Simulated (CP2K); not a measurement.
**CF (SMILES [C]F) at AM1**

What is the vertical ionisation energy of CF at AM1? 

Program for the calculation: CP2K 2026.2.

1 further run of the same task is left out (set aside as unsound or not needed).

### 1 Starting point

CF has 2 atoms, charge 0, and is taken as a doublet. As SMILES, `[C]F`. Geometry: relaxed at GFN2-xTB.

Bond lengths: C1–F2 1.274 Å.

### 2 Energy and gradient at AM1

The input, molecule.inp:

```
&GLOBAL
 PROJECT_NAME molecule
 RUN_TYPE ENERGY_FORCE
 PRINT_LEVEL MEDIUM
&END GLOBAL

&FORCE_EVAL
 METHOD Quickstep
 &DFT
  MULTIPLICITY 2
  UNRESTRICTED_KOHN_SHAM T
  ! Quickstep
  &QS
   METHOD AM1
   EPS_DEFAULT 1.0E-10
   &SE
    &COULOMB
     CUTOFF [angstrom] 50
     RC_RANGE [angstrom] 0
    &END COULOMB
    &EXCHANGE
     CUTOFF [angstrom] 50
     RC_RANGE [angstrom] 0
    &END EXCHANGE
   &END SE
  &END QS
  &POISSON
   PERIODIC NONE
   POISSON_SOLVER ANALYTIC
  &END POISSON
  ! SCF settings
  &SCF
   SCF_GUESS ATOMIC
   EPS_SCF 1.0E-06
   MAX_SCF 150
   ADDED_MOS 4
   &DIAGONALIZATION
    ALGORITHM STANDARD
   &END DIAGONALIZATION
   &MIXING
    METHOD DIRECT_P_MIXING
    ALPHA 0.4
   &END MIXING
  &END SCF
  &PRINT
   &MOMENTS
    PERIODIC F
    REFERENCE COM
    MAX_MOMENT 1
   &END MOMENTS
   &MO ON
    ENERGIES T
    OCCUPATION_NUMBERS T
    NDIGITS 6
    &EACH
     QS_SCF 0
    &END EACH
    ADD_LAST NUMERIC
   &END MO
   &HIRSHFELD OFF
   &END HIRSHFELD
  &END PRINT
 &END DFT
 &SUBSYS
  &CELL
   ABC 12 12 13.3
   PERIODIC NONE
  &END CELL
  &COORD
   SCALED T
   C    0.50000000   0.50000000   0.45209023
   F    0.50000000   0.50000000   0.54790977
  &END COORD
 &END SUBSYS
 ! extra output
 &PRINT
  &FORCES ON
  &END FORCES
 &END PRINT
&END FORCE_EVAL
```

On the command line:

```sh
$ OMP_NUM_THREADS=1 cp2k.psmp -i molecule.inp > molecule.out 2>&1
```

Output, cut to the lines that bear on the results:

```text
CP2K| version string:                                       CP2K version 2026.2
[...]
 GLOBAL| Method name                                                        CP2K
[...]
 GLOBAL| Run type                                                   ENERGY_FORCE
[...]
 *** WARNING in qs_environment.F:2191 :: More ADDED_MOs requested for beta ***
 *** spin than available.                                                  ***
 *** WARNING in qs_environment.F:2210 :: More added MOs requested than     ***
 *** available. The full set of unoccupied MOs will be used. Use           ***
 *** 'ADDED_MOS -1' to always use all available MOs and to get rid of this ***
[...]
                             - Atoms:                                          2
[...]
                             - Spherical basis functions:                      8
[...]
 Number of electrons:                                                          6
[...]
     1 P_Mix/Diag. 0.40E+00    0.0     0.50000000       -20.4865607555 -2.05E+01
[...]
    16 DIIS/Diag.  0.26E-06    0.0     0.00000025       -22.4060207026 -2.75E-12
  *** SCF run converged in    16 steps ***
  Core-core repulsion energy [eV]:                            259.60667579127471
  Core Hamiltonian energy [eV]:                             -1003.87595592294315
  Two-electron integral energy [eV]:                          269.14090018854569
  Electronic energy [eV]:                                    -869.30550582867022
  Total energy [eV]:                                         -609.69883003739562
  Atomic reference energy [eV]:                               611.33601605051945
  Heat of formation [kcal/mol]:                                37.75440935663369
[...]
 SE_DIPOLE| Moment [Debye]         -0.00000000      -0.00000000      -0.75531550
 SE_DIPOLE| Derivative [a.u.]       0.00000000       0.00000000       0.00000000
 ENERGY| Total FORCE_EVAL ( QS ) energy [hartree]            -22.406020702637061
 FORCES| Atomic forces [hartree/bohr]
 FORCES|   Atom     x               y               z               |f|
 FORCES|      1 -1.26635877E-17  6.23720385E-17  1.88899104E-02   1.88899104E-02
 FORCES|      2  1.26635877E-17 -6.23720385E-17 -1.88899104E-02   1.88899104E-02
 FORCES| Sum     0.00000000E+00  0.00000000E+00  0.00000000E+00
 FORCES| Total atomic force                                       0.00000000E+00
[...]
```

It took 0.28 s on 1 thread of Arm Neoverse V1, shared host.

### 3 The singlet cation at the same level

The input, gas.inp:

```
&global
  project_name gas
  run_type ENERGY_FORCE
  print_level MEDIUM
&end

&force_eval
  method Quickstep
  &dft
    charge 1
    ! Quickstep
    &qs
      method AM1
      eps_default 1.0E-10
      &se
        &coulomb
          cutoff [angstrom] 50
          rc_range [angstrom] 0
        &end
        &exchange
          cutoff [angstrom] 50
          rc_range [angstrom] 0
        &end
      &end
    &end
    &poisson
      periodic NONE
      poisson_solver ANALYTIC
    &end
    ! self-consistent field
    &scf
      scf_guess ATOMIC
      eps_scf 1.0E-06
      max_scf 80
      added_mos 2
      &diagonalization
        algorithm STANDARD
      &end
      &mixing
        method DIRECT_P_MIXING
        alpha 0.4
      &end
    &end
    &print
      &moments
        periodic F
        reference COM
        max_moment 1
      &end
      &mo ON
        energies T
        occupation_numbers T
        ndigits 6
        &each
          qs_scf 0
        &end
        add_last NUMERIC
      &end
      &hirshfeld OFF
      &end
    &end
  &end
  &subsys
    ! vacuum box
    &cell
      abc 12 12 13.3
      periodic NONE
    &end
    &coord
      SCALED T
      C    0.50000000   0.50000000   0.45209023
      F    0.50000000   0.50000000   0.54790977
    &end
  &end
  &print
    &forces ON
    &end
  &end
&end
```

On the command line:

```sh
$ OMP_NUM_THREADS=1 cp2k.psmp gas.inp > gas.out
```

Output, cut to the lines that bear on the results:

```text
CP2K| version string:                                       CP2K version 2026.2
[...]
 GLOBAL| Method name                                                        CP2K
[...]
 GLOBAL| Run type                                                   ENERGY_FORCE
[...]
                             - Atoms:                                          2
[...]
                             - Spherical basis functions:                      8
[...]
 Number of electrons:                                                         10
[...]
     1 P_Mix/Diag. 0.40E+00    0.0     1.08628744       -19.7609099120 -1.98E+01
[...]
    13 DIIS/Diag.  0.32E-06    0.0     0.00000040       -22.0671195810 -3.12E-11
  *** SCF run converged in    13 steps ***
  Core-core repulsion energy [eV]:                            259.60667579127471
  Core Hamiltonian energy [eV]:                              -956.26876511633611
  Two-electron integral energy [eV]:                          192.37045559593096
  Electronic energy [eV]:                                    -860.08353731837065
  Total energy [eV]:                                         -600.47686152709593
  Atomic reference energy [eV]:                               611.33601605051945
  Heat of formation [kcal/mol]:                               250.41807214196629
[...]
 SE_DIPOLE| Moment [Debye]         -0.00000000       0.00000000       2.14923514
 SE_DIPOLE| Derivative [a.u.]       0.00000000       0.00000000       0.00000000
 ENERGY| Total FORCE_EVAL ( QS ) energy [hartree]            -22.067119580999286
 FORCES| Atomic forces [hartree/bohr]
 FORCES|   Atom     x               y               z               |f|
 FORCES|      1  1.68077668E-16 -6.90815809E-17  7.92087091E-02   7.92087091E-02
 FORCES|      2 -1.68077668E-16  6.90815809E-17 -7.92087091E-02   7.92087091E-02
 FORCES| Sum     0.00000000E+00  0.00000000E+00  0.00000000E+00
 FORCES| Total atomic force                                       0.00000000E+00
[...]
```

Wall time 0.26 s (1 thread of Arm Neoverse V1, shared host).

### 4 Outcome

At AM1:

```
                                                 quantity           value
                                 doublet CF: total energy    -22.40602 Eh
                                doublet CF: dipole moment          0.76 D
           doublet CF: HOMO energy (highest over α and β)        -9.27 eV
            doublet CF: LUMO energy (lowest over α and β)        -0.21 eV
    doublet CF: heat of formation at this unrelaxed shape   37.8 kcal/mol
                     doublet CF: largest force on an atom      0.971 eV/Å
                             singlet cation: total energy    -22.06712 Eh
                              singlet cation: HOMO energy       -23.25 eV
                              singlet cation: LUMO energy        -9.17 eV
                            singlet cation: HOMO–LUMO gap        14.08 eV
singlet cation: heat of formation at this unrelaxed shape  250.4 kcal/mol
                 singlet cation: largest force on an atom      4.073 eV/Å
       vertical ionisation energy (to the singlet cation)        9.222 eV
```

**Reading.** The vertical ionisation energy comes to 9.22 eV (213 kcal/mol). The largest force (doublet CF) is 0.97 eV/Å: the shape isn't a stationary point for this species at this level. 
